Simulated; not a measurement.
Born–Oppenheimer molecular dynamics of CH$_{6}$OSi (9 atoms, charge 0, multiplicity 1). It starts from a relaxed structure.

The calculation used RKS B3LYP/STO-3G.

```json
{
  "ensemble": "NVE (velocity Verlet)",
  "time step": "0.5 fs",
  "steps asked": "300",
  "starting velocities drawn for": "300 K",
  "seed": "894792"
}
```

Frames 2.5 fs apart, positions in Å, forces in eV/Å.

Velocities at 120.0 fs (Å/ps):

```
O -3.92 0.25 0.46
C 3.39 1.78 4.26
Si 0.81 0.08 -0.84
H 9.67 -18.23 -16.73
H -6.43 -6.35 -17.70
H 2.38 -3.54 16.46
H -13.76 5.53 -14.33
H 2.55 -1.89 4.42
H 5.02 -2.95 -6.63
```

```xyz
9
Properties=species:S:1:pos:R:3:forces:R:3 time_fs=120.0 energy_less_start_eV=0.136 T=150
O -1.275 -0.207 -1.098 -0.08 -0.66 -0.34
C -0.093 0.479 -0.535 -0.32 -0.17 -0.29
Si 0.517 -0.513 0.959 -0.23 0.88 1.50
H -1.468 0.238 -2.013 0.48 0.25 0.42
H -0.416 1.482 -0.216 0.21 0.52 0.36
H 0.759 0.642 -1.227 -0.15 -0.17 -0.39
H -0.501 -0.472 2.013 0.31 -0.01 -0.44
H 1.706 0.127 1.512 -0.27 -0.04 -0.28
H 0.853 -1.878 0.758 0.05 -0.58 -0.53
9
Properties=species:S:1:pos:R:3:forces:R:3 time_fs=122.5 energy_less_start_eV=0.153 T=132
O -1.285 -0.208 -1.097 0.34 -0.49 -0.17
C -0.086 0.483 -0.526 -0.95 -0.50 -0.53
Si 0.519 -0.512 0.959 -0.09 0.20 1.12
H -1.429 0.199 -2.040 0.46 0.25 0.43
H -0.426 1.487 -0.246 0.27 0.62 0.54
H 0.765 0.629 -1.203 0.13 -0.09 -0.76
H -0.526 -0.459 1.966 0.19 -0.11 -0.09
H 1.704 0.121 1.516 -0.20 0.00 -0.18
H 0.865 -1.897 0.727 -0.15 0.11 -0.36
9
Properties=species:S:1:pos:R:3:forces:R:3 time_fs=125.0 energy_less_start_eV=0.139 T=147
O -1.293 -0.210 -1.097 0.86 -0.21 0.41
C -0.084 0.484 -0.519 -0.90 0.25 -0.85
Si 0.520 -0.510 0.960 0.03 -0.52 0.22
H -1.364 0.176 -2.044 0.17 0.31 -0.12
H -0.419 1.523 -0.246 0.53 -0.40 0.22
H 0.774 0.610 -1.220 -0.40 -0.10 -0.30
H -0.541 -0.453 1.915 -0.17 -0.18 0.45
H 1.691 0.116 1.509 0.15 0.16 0.07
H 0.869 -1.911 0.674 -0.28 0.68 -0.11
9
Properties=species:S:1:pos:R:3:forces:R:3 time_fs=127.5 energy_less_start_eV=0.117 T=171
O -1.298 -0.213 -1.096 1.11 0.41 0.17
C -0.085 0.486 -0.516 -0.41 0.17 -0.92
Si 0.522 -0.510 0.963 -0.20 -0.29 -0.19
H -1.288 0.169 -2.052 -0.17 0.02 0.00
H -0.383 1.539 -0.233 0.36 -0.61 0.00
H 0.761 0.585 -1.254 -0.66 -0.06 0.17
H -0.564 -0.458 1.888 -0.12 -0.22 0.54
H 1.687 0.119 1.506 0.27 0.17 0.21
H 0.858 -1.888 0.614 -0.17 0.42 0.02
9
Properties=species:S:1:pos:R:3:forces:R:3 time_fs=130.0 energy_less_start_eV=0.112 T=176
O -1.300 -0.215 -1.094 1.09 0.92 -0.31
C -0.089 0.489 -0.517 -0.18 -0.88 -0.41
Si 0.523 -0.510 0.965 -0.57 0.65 0.10
H -1.223 0.164 -2.059 -0.53 -0.31 0.30
H -0.326 1.525 -0.218 -0.16 0.24 0.03
H 0.713 0.557 -1.282 -0.04 0.04 0.02
H -0.592 -0.475 1.892 0.36 -0.23 0.17
H 1.696 0.132 1.514 -0.03 -0.06 0.11
H 0.836 -1.843 0.555 0.08 -0.37 -0.01
9
Properties=species:S:1:pos:R:3:forces:R:3 time_fs=132.5 energy_less_start_eV=0.167 T=117
O -1.297 -0.213 -1.093 0.71 0.82 0.12
C -0.094 0.488 -0.521 -0.17 -1.09 0.20
Si 0.523 -0.509 0.967 -0.59 0.88 0.18
H -1.188 0.142 -2.052 -0.64 -0.21 -0.18
H -0.279 1.522 -0.202 -0.47 0.51 -0.08
H 0.663 0.532 -1.308 0.65 0.13 -0.19
H -0.600 -0.506 1.906 0.60 -0.18 -0.08
H 1.703 0.141 1.528 -0.30 -0.25 -0.03
H 0.819 -1.817 0.496 0.22 -0.61 0.08
9
Properties=species:S:1:pos:R:3:forces:R:3 time_fs=135.0 energy_less_start_eV=0.169 T=114
O -1.292 -0.208 -1.092 0.11 0.43 0.52
C -0.100 0.481 -0.524 0.34 0.04 0.03
Si 0.522 -0.506 0.969 -0.26 -0.05 -0.43
H -1.190 0.108 -2.055 -0.48 0.00 -0.48
H -0.257 1.544 -0.193 -0.43 -0.30 -0.45
H 0.647 0.514 -1.342 0.45 0.17 0.38
H -0.575 -0.548 1.918 0.30 -0.10 0.06
H 1.695 0.136 1.540 -0.18 -0.20 -0.03
H 0.814 -1.824 0.443 0.15 0.01 0.41
9
Properties=species:S:1:pos:R:3:forces:R:3 time_fs=137.5 energy_less_start_eV=0.166 T=118
O -1.286 -0.202 -1.089 -0.47 0.10 -0.06
C -0.104 0.475 -0.527 0.86 0.72 -0.47
Si 0.520 -0.503 0.971 -0.04 -0.89 -1.07
H -1.221 0.073 -2.081 -0.21 0.02 0.26
H -0.261 1.550 -0.208 -0.35 -0.53 -0.48
H 0.657 0.507 -1.353 0.12 0.13 0.82
H -0.533 -0.597 1.934 -0.19 -0.04 0.33
H 1.677 0.120 1.552 0.19 0.04 0.06
H 0.818 -1.830 0.414 0.09 0.47 0.61
9
Properties=species:S:1:pos:R:3:forces:R:3 time_fs=140.0 energy_less_start_eV=0.123 T=165
O -1.282 -0.195 -1.086 -0.92 -0.43 -0.23
C -0.104 0.472 -0.532 0.68 0.39 -0.42
Si 0.518 -0.502 0.970 -0.18 -0.78 -0.75
H -1.263 0.041 -2.094 0.16 0.19 0.51
H -0.286 1.530 -0.251 -0.28 0.20 -0.08
H 0.677 0.507 -1.321 0.32 0.05 0.33
H -0.500 -0.647 1.967 -0.24 0.06 0.19
H 1.669 0.106 1.566 0.31 0.16 0.04
H 0.827 -1.813 0.419 0.16 0.17 0.41
9
Properties=species:S:1:pos:R:3:forces:R:3 time_fs=142.5 energy_less_start_eV=0.127 T=161
O -1.281 -0.190 -1.083 -0.94 -0.98 0.39
C -0.100 0.471 -0.539 0.15 0.24 -0.01
Si 0.516 -0.502 0.968 -0.34 -0.04 0.37
H -1.297 0.020 -2.082 0.38 0.45 -0.19
H -0.328 1.520 -0.298 -0.05 0.56 0.23
H 0.717 0.510 -1.270 0.47 -0.02 -0.32
H -0.479 -0.694 2.010 0.04 0.20 -0.28
H 1.678 0.100 1.582 0.01 0.08 -0.18
H 0.846 -1.787 0.447 0.29 -0.50 -0.02
9
Properties=species:S:1:pos:R:3:forces:R:3 time_fs=145.0 energy_less_start_eV=0.158 T=126
O -1.283 -0.189 -1.080 -0.60 -1.08 0.19
C -0.096 0.472 -0.546 0.14 0.92 0.11
Si 0.513 -0.503 0.967 -0.11 0.09 0.94
H -1.309 0.025 -2.077 0.35 0.43 -0.24
H -0.370 1.537 -0.333 0.44 -0.15 0.23
H 0.779 0.512 -1.234 -0.26 -0.05 -0.24
H -0.458 -0.729 2.038 0.10 0.30 -0.49
H 1.688 0.100 1.587 -0.27 0.03 -0.32
H 0.882 -1.787 0.476 0.23 -0.50 -0.17
9
Properties=species:S:1:pos:R:3:forces:R:3 time_fs=147.5 energy_less_start_eV=0.188 T=93
O -1.288 -0.191 -1.076 -0.10 -0.69 -0.77
C -0.091 0.476 -0.553 0.27 0.92 0.30
Si 0.510 -0.503 0.967 0.42 -0.52 0.42
H -1.302 0.054 -2.083 0.15 0.13 0.43
H -0.388 1.548 -0.355 0.67 -0.43 0.23
H 0.827 0.510 -1.212 -0.90 -0.06 -0.13
H -0.432 -0.746 2.039 -0.22 0.27 -0.23
H 1.682 0.102 1.575 -0.19 0.14 -0.22
H 0.930 -1.814 0.496 -0.10 0.25 -0.03
```

Of the whole run (150 fs, mean temperature of the second half 144 K): The conserved energy stayed within 0.12 meV per atom of its start (net change 0.074 meV per atom), so the integration is sound. The temperature averaged 0.48 of the 300 K drawn at the start: a run that starts near a minimum puts about half its kinetic energy into the potential. A run of 0.15 ps of so small a system gives no equilibrium averages. Limits of this set-up: minimal basis.

Run time: 4.1 min on 1 thread of Arm Neoverse V1, on a shared host, peak memory 0.071 GiB.
